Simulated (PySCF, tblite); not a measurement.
# C₃H₄N₂: protonation, NMR shifts, part 3 of 3

tblite 0.8.0 and PySCF 2.14.0. Atoms count from 0.

## 15. NMR shifts: GIAO PBE0/pcSseg-1

Job settings and geometry (Å):

```
{"job": {"kind": "nmr", "xc": "PBE0", "basis": "pcSseg-1", "pop": false}, "charge": 0, "multiplicity": 1}
C      1.513088     0.262140    -0.538872
N      0.347806    -0.130668    -0.821745
C     -0.535285    -0.460304     0.272974
C     -1.764656     0.333783     0.222835
N     -2.735086     0.960620     0.218466
H      2.206140     0.502976    -1.352980
H      1.880582     0.379942     0.497946
H     -0.822716    -1.520592     0.183263
H     -0.075863    -0.321483     1.271766
```

With the program's defaults for keys left out, this is: GIAO PBE0/pcSseg-1 NMR shielding, non-relativistic, gas phase.

Standard output:

```text
coarse grid: 7864 points
cycle   1  E = -225.8009131679  dE =  5.846e-01  |g| = 4.403e-01  |ddm| = 2.704e+00
cycle   2  E = -225.6455163045  dE =  1.554e-01  |g| = 9.565e-01  |ddm| = 1.091e+00
cycle   3  E = -225.8485636206  dE = -2.030e-01  |g| = 8.495e-02  |ddm| = 7.006e-01
cycle   4  E = -225.8492727288  dE = -7.091e-04  |g| = 6.848e-02  |ddm| = 1.112e-01
cycle   5  E = -225.8502369841  dE = -9.643e-04  |g| = 1.463e-02  |ddm| = 4.597e-02
cycle   6  E = -225.8502833514  dE = -4.637e-05  |g| = 2.429e-03  |ddm| = 1.065e-02
cycle   7  E = -225.8502846405  dE = -1.289e-06  |g| = 8.438e-04  |ddm| = 2.236e-03
final grid: 77096 points
cycle   8  E = -225.8780982813  dE = -1.793e-05  |g| = 4.903e-03  |ddm| = 1.843e-02
cycle   9  E = -225.8780979667  dE =  3.146e-07  |g| = 5.180e-03  |ddm| = 8.755e-03
cycle  10  E = -225.8781040449  dE = -6.078e-06  |g| = 1.328e-03  |ddm| = 4.574e-03
cycle  11  E = -225.8781044258  dE = -3.810e-07  |g| = 1.692e-04  |ddm| = 8.293e-04
cycle  12  E = -225.8781044317  dE = -5.810e-09  |g| = 4.503e-05  |ddm| = 1.463e-04
cycle  13  E = -225.8781044322  dE = -5.034e-10  |g| = 9.396e-06  |ddm| = 4.632e-05
converged SCF energy = -225.8781044322

GIAO shielding tensors (ppm)
atom      isotropic    diamagn.    paramagn.     s11        s22        s33       span
  0 C       20.025     254.258    -234.233    -82.570     31.782    110.863    193.433
  1 N     -128.485     324.508    -452.993   -516.341   -129.229    260.115    776.455
  2 C      131.954     246.498    -114.544    105.321    122.056    168.484     63.163
  3 C       64.319     260.421    -196.103    -50.136    -48.770    291.861    341.997
  4 N      -44.076     338.558    -382.634   -217.337   -204.057    289.166    506.503
  5 H       23.886      28.393      -4.506     22.732     23.412     25.515      2.783
  6 H       23.765      30.041      -6.276     20.450     24.509     26.335      5.885
  7 H       26.675      27.080      -0.406     23.880     25.858     30.286      6.406
  8 H       27.846      29.384      -1.538     24.853     27.819     30.865      6.012
```

It took 16 s on 1 thread of Intel Xeon at 2.50GHz, shared host; peak memory 0.5 GiB.

No reference compound was run at this level, so shieldings alone are listed. Atoms listed in one row are averaged.

```csv
atoms,environment,σ (ppm)
C0,C=N carbon,20.0
C3,nitrile carbon,64.3
C2,"sp3 CH2 bonded to N, α to a nitrile",132.0
H6,hydrogen on a C=N carbon,23.76
H5,hydrogen on a C=N carbon,23.89
"H7, H8","hydrogen on an sp3 CH2 bonded to N, α to a nitrile",27.26
N1,imine nitrogen,-128.5
N4,nitrile nitrogen,-44.1
```

## 16. NMR shifts (C₃H₅N₂+, C=[NH+]CC#N): GIAO PBE0/pcSseg-1

Job settings and geometry (Å):

```
{"job": {"kind": "nmr", "xc": "PBE0", "basis": "pcSseg-1", "pop": false}, "charge": 1, "multiplicity": 1}
C      1.549897     0.396491    -0.484706
N      0.341890     0.057551    -0.704299
C     -0.599604    -0.459469     0.298604
C     -1.762515     0.416478     0.381717
N     -2.670179     1.128488     0.422906
H      2.162613     0.770947    -1.309571
H      1.965331     0.310414     0.524155
H     -0.906782    -1.472085    -0.009160
H     -0.087599    -0.528732     1.268717
H     -0.033219     0.161477    -1.651507
```

Method: GIAO PBE0/pcSseg-1 NMR shielding, non-relativistic, gas phase.

Standard output:

```text
coarse grid: 8488 points
cycle   1  E = -226.1050563511  dE =  9.585e-01  |g| = 5.119e-01  |ddm| = 2.741e+00
cycle   2  E = -225.8362106571  dE =  2.688e-01  |g| = 1.208e+00  |ddm| = 1.415e+00
cycle   3  E = -226.1811697717  dE = -3.450e-01  |g| = 7.913e-02  |ddm| = 9.653e-01
cycle   4  E = -226.1822089480  dE = -1.039e-03  |g| = 5.233e-02  |ddm| = 9.183e-02
cycle   5  E = -226.1827675102  dE = -5.586e-04  |g| = 1.285e-02  |ddm| = 3.521e-02
cycle   6  E = -226.1827979257  dE = -3.042e-05  |g| = 4.254e-03  |ddm| = 8.707e-03
cycle   7  E = -226.1828019689  dE = -4.043e-06  |g| = 5.893e-04  |ddm| = 3.109e-03
final grid: 82472 points
cycle   8  E = -226.2094010153  dE = -2.281e-05  |g| = 5.717e-03  |ddm| = 1.849e-02
cycle   9  E = -226.2093994500  dE =  1.565e-06  |g| = 6.517e-03  |ddm| = 7.900e-03
cycle  10  E = -226.2094083690  dE = -8.919e-06  |g| = 1.682e-03  |ddm| = 4.220e-03
cycle  11  E = -226.2094089746  dE = -6.057e-07  |g| = 2.941e-04  |ddm| = 1.052e-03
cycle  12  E = -226.2094089849  dE = -1.029e-08  |g| = 1.898e-04  |ddm| = 2.480e-04
cycle  13  E = -226.2094089922  dE = -7.318e-09  |g| = 4.110e-05  |ddm| = 1.269e-04
cycle  14  E = -226.2094089926  dE = -3.768e-10  |g| = 7.179e-06  |ddm| = 3.487e-05
converged SCF energy = -226.2094089926

GIAO shielding tensors (ppm)
atom      isotropic    diamagn.    paramagn.     s11        s22        s33       span
  0 C       -2.517     253.080    -255.597    -90.084    -57.810    140.342    230.426
  1 N       22.812     327.456    -304.644   -144.834     17.466    195.804    340.638
  2 C      137.620     245.606    -107.986    119.506    121.561    171.794     52.289
  3 C       75.277     261.447    -186.170    -34.512    -33.234    293.578    328.091
  4 N      -88.239     334.789    -423.028   -287.972   -249.991    273.246    561.218
  5 H       22.835      25.699      -2.864     20.590     21.965     25.951      5.361
  6 H       22.875      27.708      -4.833     19.611     22.431     26.582      6.971
  7 H       26.366      25.709       0.656     22.736     25.102     31.259      8.522
  8 H       26.720      27.923      -1.203     23.141     26.247     30.772      7.632
  9 H       22.195      29.923      -7.727     18.518     23.710     24.359      5.841
```

Wall time 18 s (1 thread of Intel Xeon at 2.50GHz, shared host); peak memory 0.53 GiB.

No reference compound was run at this level, so shieldings alone are listed. Atoms listed in one row are averaged.

```csv
atoms,environment,σ (ppm)
C0,"carbon bonded to N, 2 H",-2.5
C3,"carbon bonded to C, N",75.3
C2,"carbon bonded to C, N, 2 H",137.6
H9,hydrogen on a nitrogen bonded to 2 C,22.20
H5,hydrogen on a carbon bonded to N,22.84
H6,hydrogen on a carbon bonded to N,22.87
"H7, H8","hydrogen on a carbon bonded to C, N",26.54
N4,nitrogen bonded to C,-88.2
N1,"nitrogen bonded to 2 C, H",22.8
```

## 17. NMR shifts (C3H5N2+, C=NCC#[NH+]): GIAO PBE0/pcSseg-1

Job settings and geometry (Å):

```
{"job": {"kind": "nmr", "xc": "PBE0", "basis": "pcSseg-1", "pop": false}, "charge": 1, "multiplicity": 1}
C      1.600662     0.178413    -0.549708
N      0.392383    -0.101259    -0.807431
C     -0.476748    -0.391722     0.305019
C     -1.760015     0.247843     0.051743
N     -2.762273     0.753983    -0.170120
H      2.276575     0.370253    -1.389716
H      2.016994     0.234465     0.470709
H     -0.691979    -1.477156     0.358532
H     -0.138160    -0.068096     1.311961
H     -3.648320     1.202454    -0.372196
```

Level: GIAO PBE0/pcSseg-1 NMR shielding, non-relativistic, gas phase.

Standard output:

```text
coarse grid: 8488 points
cycle   1  E = -226.1302178873  dE =  9.774e-01  |g| = 3.358e-01  |ddm| = 2.776e+00
cycle   2  E = -226.1169156738  dE =  1.330e-02  |g| = 4.474e-01  |ddm| = 6.794e-01
cycle   3  E = -226.1559761699  dE = -3.906e-02  |g| = 1.361e-01  |ddm| = 3.266e-01
cycle   4  E = -226.1594619910  dE = -3.486e-03  |g| = 4.557e-02  |ddm| = 8.614e-02
cycle   5  E = -226.1598362645  dE = -3.743e-04  |g| = 1.548e-02  |ddm| = 3.081e-02
cycle   6  E = -226.1598817609  dE = -4.550e-05  |g| = 5.464e-03  |ddm| = 1.298e-02
cycle   7  E = -226.1598886339  dE = -6.873e-06  |g| = 7.910e-04  |ddm| = 3.717e-03
final grid: 82472 points
cycle   8  E = -226.1863781309  dE = -2.011e-05  |g| = 5.396e-03  |ddm| = 1.964e-02
cycle   9  E = -226.1863769631  dE =  1.168e-06  |g| = 5.971e-03  |ddm| = 8.965e-03
cycle  10  E = -226.1863847963  dE = -7.833e-06  |g| = 2.017e-03  |ddm| = 5.151e-03
cycle  11  E = -226.1863856494  dE = -8.530e-07  |g| = 2.503e-04  |ddm| = 1.146e-03
cycle  12  E = -226.1863856582  dE = -8.872e-09  |g| = 1.566e-04  |ddm| = 2.060e-04
cycle  13  E = -226.1863856631  dE = -4.893e-09  |g| = 3.104e-05  |ddm| = 8.788e-05
cycle  14  E = -226.1863856634  dE = -2.138e-10  |g| = 8.048e-06  |ddm| = 2.528e-05
converged SCF energy = -226.1863856634

GIAO shielding tensors (ppm)
atom      isotropic    diamagn.    paramagn.     s11        s22        s33       span
  0 C        2.028     253.369    -251.341    -97.887    -14.612    118.583    216.470
  1 N      -72.838     323.694    -396.532   -424.443    -48.359    254.289    678.732
  2 C      135.336     245.321    -109.985    106.760    130.695    168.552     61.792
  3 C       66.477     263.291    -196.815    -45.864    -35.484    280.777    326.641
  4 N      105.632     329.262    -223.631      8.974     12.276    295.644    286.671
  5 H       22.997      26.967      -3.970     21.613     22.337     25.042      3.429
  6 H       23.231      28.582      -5.351     19.777     23.586     26.330      6.553
  7 H       25.524      24.982       0.542     22.092     24.642     29.838      7.746
  8 H       26.439      26.981      -0.542     23.343     25.889     30.085      6.742
  9 H       24.803      28.103      -3.300     18.634     18.833     36.943     18.308
```

Wall time 15 s (1 thread of Intel Xeon at 2.50GHz, shared host); peak memory 0.52 GiB.

No reference compound was run at this level, so shieldings alone are listed. Atoms listed in one row are averaged.

```csv
atoms,environment,σ (ppm)
C0,C=N carbon,2.0
C3,nitrilium-type carbon,66.5
C2,"sp3 CH2 bonded to N, α to a nitrile",135.3
H5,hydrogen on a C=N carbon,23.00
H6,hydrogen on a C=N carbon,23.23
H9,hydrogen on a nitrogen bonded to C,24.80
"H7, H8","hydrogen on an sp3 CH2 bonded to N, α to a nitrile",25.98
N1,imine nitrogen,-72.8
N4,"nitrogen bonded to C, H",105.6
```

## 18. Spectra of the species

Job settings and geometry (Å):

```
{"job": {"kind": "pa", "geom": {"xc": "PBE0", "basis": "def2-SVPD", "d3": "d3bj", "grid": 1}, "level": {"xc": "PBE0", "basis": "def2-TZVP", "d3": "d3bj"}, "spectra": true}, "charge": 0, "multiplicity": 1}
C      1.513088     0.262140    -0.538872
N      0.347806    -0.130668    -0.821745
C     -0.535285    -0.460304     0.272974
C     -1.764656     0.333783     0.222835
N     -2.735086     0.960620     0.218466
H      2.206140     0.502976    -1.352980
H      1.880582     0.379942     0.497946
H     -0.822716    -1.520592     0.183263
H     -0.075863    -0.321483     1.271766
```

Standard output:

```text
nmr C=NCC#N +0: GIAO PBE0/pcSseg-1 NMR shielding, non-relativistic, gas phase
nmr C=[NH+]CC#N +1: GIAO PBE0/pcSseg-1 NMR shielding, non-relativistic, gas phase
nmr C=NCC#[NH+] +1: GIAO PBE0/pcSseg-1 NMR shielding, non-relativistic, gas phase
```

Wall time 48 s (1 thread of Intel Xeon at 2.50GHz, shared host); peak memory 0.52 GiB.

This step only lists the spectra that were run on the species above.

## 19. Results

This closing draws on all 3 parts.

```
                                                                 quantity                                                                           value
                                strongest single infrared mode (GFN2-xTB)                                                           2416 cm⁻¹, 185 km/mol
                                             zero-point energy (GFN2-xTB)                                                                   40.7 kcal/mol
                                                              point group                                                                              C1
                                     rotational constants (main isotopes)                                                           21.63, 2.79, 2.66 GHz
                        proton affinity (−ΔH), N1 (PBE0-D3(BJ)/def2-TZVP)                                                                    847.5 kJ/mol
                        proton affinity (−ΔH), N4 (PBE0-D3(BJ)/def2-TZVP)                                                                    802.6 kJ/mol
shieldings of C, H, N (PBE0/pcSseg-1, a mean where the table joins atoms)  C0 20.0, C3 64.3, C2 132.0, H6 23.8, H5 23.9, H7 27.3, N1 -128.5, N4 -44.1 ppm
```

In words: All 21 modes are real, so the xTB geometry is a minimum. The strongest single mode, at 2416 cm⁻¹, moves mainly C3 and N4. GFN2-xTB is a fitted tight-binding method: band positions and strengths are rough. Its intensities can rank the bands wrongly. The optimisation took 4 steps and gained 0.045 eV; among the close pairs (by a distance rule), C0–H5 changed most, from 1.079 to 1.096 Å (PBE0/def2-SVPD). No frequency check was run at this level, so the end point may be a saddle. At PBE0-D3(BJ)/def2-TZVP the proton affinity (−ΔH) runs from 802.6 kJ/mol (N4) to 847.5 kJ/mol (N1). At PBE0/pcSseg-1: Shielding is most anisotropic at N1 (span 776 ppm, paramagnetic term -453 ppm).
